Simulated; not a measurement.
We consider HfBrN (Pmmn, No. 59), described by PBE-D3(BJ) (PAW).

Predict the interlayer binding energy and layer repeat distance.


* **interlayer binding energy**: 15.9 meV/Å²
* **layer repeat distance**: 8.638 Å

Spin–orbit coupling is not included.

The computed numbers hold no vibrational or temperature effects.

The program is a code for electronic structure.
